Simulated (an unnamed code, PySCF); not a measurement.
Molecule: C6H11, net charge 0, doublet state. It need not be the lowest isomer of its formula. 
Structure (B3LYP-D3(BJ)/def2-TZVP (unnamed code) minimum search):
```
C
C 1 1.3914
C 2 1.3758 1 126.95
H 3 1.0807 2 120.80 1 -179.84
H 3 1.0814 4 116.98 2 179.92
H 2 1.0871 3 116.96 4 0.55
C 1 1.4979 2 121.87 6 179.93
H 7 1.0911 1 111.88 2 37.21
H 7 1.0916 8 108.06 1 -122.61
H 7 1.0963 8 106.93 9 -114.96
C 1 1.4981 2 120.60 6 2.73
H 11 1.0923 1 109.70 2 -10.23
H 11 1.0973 12 106.75 1 118.35
C 11 1.5368 12 109.28 13 117.00
H 14 1.0913 11 111.33 12 -178.04
H 14 1.0915 15 107.87 11 121.62
H 14 1.0916 15 107.80 16 116.69
```
Charge 0, spin multiplicity 2.
Markedly spin-contaminated UHF reference, which strains HF, MP2 and, less, CCSD(T): [CH2]/C=C(\C)CC.

Property: enthalpy of formation at 298 K (from the atomisation energy, B3LYP-D3(BJ)/def2-TZVP harmonic zero-point and thermal terms from PySCF, and the atoms' enthalpies of formation in the G2/97 table; no spin-orbit terms, and no core term in the frozen-core levels), in kJ/mol. Correlated levels leave the core frozen unless marked. Open shells are spin-unrestricted. Spin-orbit coupling is left out. Non-relativistic. The coupled-cluster limit lacks core correlation, which all-electron functionals hold. CBS marks a two-point X^-3 extrapolation of the correlation energy; Hartree-Fock from the larger set. The bracket is a focal-point correction in the basis named.

```csv
level,program,enthalpy of formation at 298 K (kJ/mol)
PBE0/def2-TZVP,unnamed code,46.7
HSE06-D4/def2-TZVPD,unnamed code + dftd4,12.8
HSE06/def2-TZVPD,unnamed code,39.1
PBE-QIDH/def2-TZVPD,unnamed code,112.3
MP2/STO-3G,unnamed code,-75.5
MP2/cc-pVTZ,unnamed code,200.2
"RI-MP2/CBS(cc-pVTZ,cc-pVQZ)",unnamed code,53.0
CCSD/cc-pVTZ,unnamed code,329.7
CCSD(T)/cc-pVTZ,unnamed code,245.0
"RI-MP2/CBS(cc-pVTZ,cc-pVQZ)+[CCSD(T)-MP2]/cc-pVTZ",unnamed code,97.8
```
